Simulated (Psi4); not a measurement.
**C3H2O (2-cyclopropen-1-one): B3LYP/6-31G(d) (Cartesian functions)**

Aim: the vertical singlet–triplet gap of C3H2O (2-cyclopropen-1-one) at B3LYP/6-31G* (Cartesian functions), from 2 runs. 

The calculation is run with Psi4 1.11.

1 further run of the same task is left out (set aside as unsound or not needed).

## 1. Starting point

C3H2O: 6 atoms, total charge 0, spin state singlet. As SMILES, `O=c1cc1`. The coordinates come from a PBE0-D4/def2-TZVP relaxation.

Bond lengths: O1–C2 1.196 Å, C2–C3 1.424 Å, C2–C4 1.424 Å, C3–C4 1.339 Å, C3–H5 1.083 Å, C4–H6 1.083 Å. Angles: O1–C2–C3 152.0°, O1–C2–C4 152.0°, C3–C2–C4 56.1°, C2–C3–C4 62.0°, C2–C4–C3 62.0°, C2–C3–H5 154.0°, C4–C3–H5 144.1°, C2–C4–H6 154.0°, C3–C4–H6 144.1°.

## 2. Energy and forces at B3LYP/6-31G(d) (Cartesian functions)

input.inp reads:

```
memory 2200 MB

molecule m {
  0 1
  O
  C 1 R2
  C 2 R3 1 A3
  C 3 R4 2 A4 1 D4
  H 3 R5 4 A5 2 D5
  H 4 R6 3 A6 5 D6

  R2 = 1.196452
  R3 = 1.423815
  A3 = 151.95792
  R4 = 1.338765
  A4 = 61.95721
  D4 = -179.99888
  R5 = 1.082711
  A5 = 144.0785
  D5 = 179.99963
  R6 = 1.082709
  A6 = 144.07581
  D6 = -0.00233
  units angstrom
  symmetry c1
}

set globals {
  reference rks
  puream false
  e_convergence 1e-09
  d_convergence 1e-08
  scf_type pk
  dft_radial_points 99
  dft_spherical_points 590
}

gradient('b3lyp/6-31G*')
```

Launch:

```bash
$ psi4 input.inp input.out -n 1
```

input.out:

```text
[...]
  Running in c1 symmetry.
[...]
  Nuclear repulsion =   96.039461330785684
[...]
  Multiplicity = 1
[...]
  Nalpha       = 14
  Nbeta        = 14
[...]
    Number of basis functions: 64
[...]
   @RKS iter   1:  -190.45364282769896   -9.50275e-02   9.99432e-03 DIIS/ADIIS
[...]
   @RKS iter  12:  -190.64142951885651   -3.69482e-13   6.90068e-10 DIIS
[...]
    Orbital Energies [Eh]
    ---------------------
    Doubly Occupied:
       1A    -19.126976     2A    -10.293273     3A    -10.246364
       4A    -10.245513     5A     -1.037269     6A     -0.920608
       7A     -0.604967     8A     -0.586409     9A     -0.465311
      10A     -0.430873    11A     -0.422415    12A     -0.387160
      13A     -0.299714    14A     -0.236728
[...]
  @RKS Final Energy:  -190.64142951885651
   => Energetics <=
    Nuclear Repulsion Energy =             96.0394613307856844
    One-Electron Energy =                -447.8946078886078794
    Two-Electron Energy =                 181.8855460969874400
    DFT Exchange-Correlation Energy =     -20.6718290580217499
    Empirical Dispersion Energy =           0.0000000000000000
    VV10 Nonlocal Energy =                  0.0000000000000000
    Total Energy =                       -190.6414295188565120
[...]
 Multipole Moments:
 ------------------------------------------------------------------------------------
     Multipole            Electronic (a.u.)      Nuclear  (a.u.)        Total (a.u.)
 ------------------------------------------------------------------------------------
 L = 1.  Multiply by 2.5417464519 to convert [e a0] to [Debye]
 Dipole X            :          0.0000251           -0.0000376           -0.0000126
 Dipole Y            :         -0.0000080            0.0000040           -0.0000040
 Dipole Z            :         -1.4605357            3.0250634            1.5645277
 Magnitude           :                                                    1.5645277
[...]
  -Total Gradient:
     Atom            X                  Y                   Z
    ------   -----------------  -----------------  -----------------
       1       -0.000000593966     0.000001379368     0.020806684720
       2        0.000000850671    -0.000002576392    -0.004589599748
       3       -0.000001590570     0.009254089130    -0.006882602392
       4        0.000001594768    -0.009249961413    -0.006887347659
       5        0.000000444957     0.001762013676    -0.001223824427
       6       -0.000000705573    -0.001764944674    -0.001222787702
[...]
```

Wall time 11 s (1 thread of Intel Xeon Platinum 8488C (Sapphire Rapids), shared host); peak memory 0.81 GiB.

## 3. The triplet: the energy at UB3LYP/6-31G(d) (Cartesian functions)

run.py reads:

```python
import psi4

psi4.set_memory('2200 MB')
psi4.set_num_threads(1)
psi4.core.set_output_file('psi4.out', False)

m = psi4.geometry("""
0 3
O
C 1 1.196452
C 2 1.423815 1 151.95792
C 3 1.338765 2 61.95721 1 -179.99888
H 3 1.082711 4 144.0785 2 179.99963
H 4 1.082709 3 144.07581 5 -0.00233
units angstrom
symmetry c1
no_reorient
no_com
""")

options = {'reference': 'uks', 'puream': False, 'e_convergence': 1e-09, 'd_convergence': 1e-08, 'scf_type': 'pk', 'dft_radial_points': 99, 'dft_spherical_points': 590, 'maxiter': 100}
psi4.set_options(options)

result, w = psi4.energy("b3lyp/6-31G*", return_wfn=True)
psi4.oeprop(w, "LOWDIN_CHARGES", "WIBERG_LOWDIN_INDICES", "DIPOLE")
print(f'b3lyp/6-31G* energy: {result:.10f} Eh')
```

Launch:

```bash
$ python run.py
```

psi4.out:

```text
[...]
  Running in c1 symmetry.
[...]
  Nuclear repulsion =   96.039461330785656
[...]
  Multiplicity = 3
[...]
  Nalpha       = 15
  Nbeta        = 13
[...]
    Number of basis functions: 64
[...]
   @UKS iter   1:  -190.31121226732878    4.74030e-02   9.37593e-03 DIIS/ADIIS
[...]
   @UKS iter  13:  -190.49789827641922   -8.52651e-12   7.78158e-09 DIIS
[...]
   @S^2 Observed:                2.017457307E+00
[...]
    Orbital Energies [Eh]
    ---------------------
    Alpha Occupied:
       1A    -19.249332     2A    -10.330609     3A    -10.211676
       4A    -10.210893     5A     -1.135517     6A     -0.926180
       7A     -0.601401     8A     -0.576774     9A     -0.535478
      10A     -0.489473    11A     -0.473833    12A     -0.386375
      13A     -0.342643    14A     -0.314692    15A     -0.100275
    Alpha Virtual:
      16A      0.015618    17A      0.104027    18A      0.132317
      19A      0.166507    20A      0.198555    21A      0.257296
      22A      0.335765    23A      0.484154    24A      0.498395
      25A      0.542705    26A      0.569640    27A      0.586122
[...]
  @UKS Final Energy:  -190.49789827641922
   => Energetics <=
    Nuclear Repulsion Energy =             96.0394613307856559
    One-Electron Energy =                -447.1870258913210137
    Two-Electron Energy =                 181.2976720177917684
    DFT Exchange-Correlation Energy =     -20.6480057336756566
    Empirical Dispersion Energy =           0.0000000000000000
    VV10 Nonlocal Energy =                  0.0000000000000000
    Total Energy =                       -190.4978982764192210
[...]
 Multipole Moments:
 ------------------------------------------------------------------------------------
     Multipole            Electronic (a.u.)      Nuclear  (a.u.)        Total (a.u.)
 ------------------------------------------------------------------------------------
 L = 1.  Multiply by 2.5417464519 to convert [e a0] to [Debye]
 Dipole X            :          0.0000276           -0.0000376           -0.0000100
 Dipole Y            :         -0.0000192            0.0000040           -0.0000152
 Dipole Z            :         -2.5665775            3.0250634            0.4584860
 Magnitude           :                                                    0.4584860
[...]
```

Standard output:

```text
b3lyp/6-31G* energy: -190.4978982764 Eh
```

Wall time 14 s (1 thread of Intel Xeon Platinum 8488C (Sapphire Rapids), shared host); peak memory 0.81 GiB.

## 4. What came out

Level: B3LYP/6-31G* (Cartesian functions).

| quantity | value |
| --- | --- |
| singlet: total energy | -190.64143 Eh |
| singlet: dipole moment | 3.98 D |
| singlet: HOMO energy | -6.44 eV |
| singlet: LUMO energy | -0.95 eV |
| singlet: HOMO–LUMO gap | 5.49 eV |
| singlet: largest force on an atom | 1.070 eV/Å |
| triplet: total energy | -190.49790 Eh |
| triplet: dipole moment | 1.17 D |
| triplet: HOMO energy (highest over α and β) | -2.73 eV |
| triplet: ⟨S²⟩ | 2.017 |
| vertical energy of the triplet above the singlet | 3.906 eV |

In words: At this shape the triplet lies 3.91 eV (377 kJ/mol) above the singlet. The largest force (singlet) is 1.07 eV/Å: the shape isn't a stationary point for this species at this level.
